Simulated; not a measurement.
Input:

Input:
```yaml
crystal:
  periodic: [false, false, false]
  atoms:
    - {symbol: N, position_ang: [-0.00000000, -0.00000000, -0.67553048]}
    - {symbol: O, position_ang: [0.00000000, 0.00000000, 0.59108917]}
basis:
  gaussian:
    orbitals: cc-pVDZ
total_charge: -1
magnetization: {spin_polarized: true, initial_magnetization: 2}
correlation: {method: ccsd_t, electrons: outside_noble_gas}
```

Problem. Which total energy does the run end on?

Solution. -129.54667 Eh (CCSD(T)/cc-pVDZ). The basis has 28 functions.
